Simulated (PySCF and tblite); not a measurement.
The numbers below are computed, except where a source is named.
Stationary points of C$_{4}$H$_{9}$NO at GFN2-xTB, in Å:

Structure A

```
 1 C     1.849   -0.035   -0.075
 2 N     0.498    0.006    0.422
 3 C    -0.398   -0.977   -0.163
 4 C    -1.773   -0.382    0.150
 5 O    -1.545    0.996    0.413
 6 C    -0.188    1.260    0.194
 7 H     2.432    0.734    0.428
 8 H     1.907    0.129   -1.163
 9 H     2.276   -1.010    0.157
10 H    -0.251   -1.069   -1.253
11 H    -0.242   -1.952    0.300
12 H    -2.472   -0.488   -0.686
13 H    -2.217   -0.828    1.046
14 H     0.143    2.025    0.902
15 H    -0.030    1.635   -0.845
```

Structure B

```
 1 C     1.610    0.052   -0.604
 2 N     0.693    0.002    0.524
 3 C    -0.317   -1.041    0.396
 4 C    -1.525   -0.341   -0.280
 5 O    -1.208    1.038   -0.264
 6 C    -0.120    1.188    0.634
 7 H     2.331    0.847   -0.424
 8 H     1.106    0.238   -1.560
 9 H     2.144   -0.895   -0.659
10 H     0.057   -1.887   -0.177
11 H    -0.588   -1.381    1.399
12 H    -1.662   -0.646   -1.321
13 H    -2.455   -0.525    0.272
14 H    -0.492    1.261    1.669
15 H     0.421    2.098    0.373
```

Structure C

```
 1 C     1.695    0.034   -0.456
 2 N     0.612   -0.019    0.501
 3 C    -0.354   -1.091    0.270
 4 C    -1.622   -0.348   -0.164
 5 O    -1.533    0.875    0.532
 6 C    -0.171    1.214    0.562
 7 H     2.364    0.847   -0.177
 8 H     1.359    0.193   -1.492
 9 H     2.251   -0.901   -0.403
10 H    -0.002   -1.803   -0.476
11 H    -0.527   -1.614    1.216
12 H    -1.621   -0.175   -1.251
13 H    -2.550   -0.838    0.126
14 H     0.017    1.749    1.499
15 H     0.082    1.876   -0.288
```

The path came from a restrained scan, a climbing-image band and a saddle search at GFN2-xTB; energies are PBE0/pcSseg-1 + D3(BJ), IEF-PCM acetone//GFN2-xTB, thermal terms GFN2-xTB.

Question: Which structure is a saddle point, and along which motion?

Answer: C: one imaginary mode (60i cm⁻¹ at GFN2-xTB, mostly on C1, C6, O5), along the inversion of the 5-membered ring (2–3–4–5–6).

Question: Give their symmetry and energies above the lowest.

Answer: A C1, 0.7 kcal/mol; B C1, 0.0 kcal/mol; C C1, 2.7 kcal/mol.

Run time: the run behind this (15 atoms in its input) took 54 s (wall time) on one thread of Arm Neoverse V1, with a peak memory of 0.82 GiB. The host was shared with other jobs, which can slow a run.
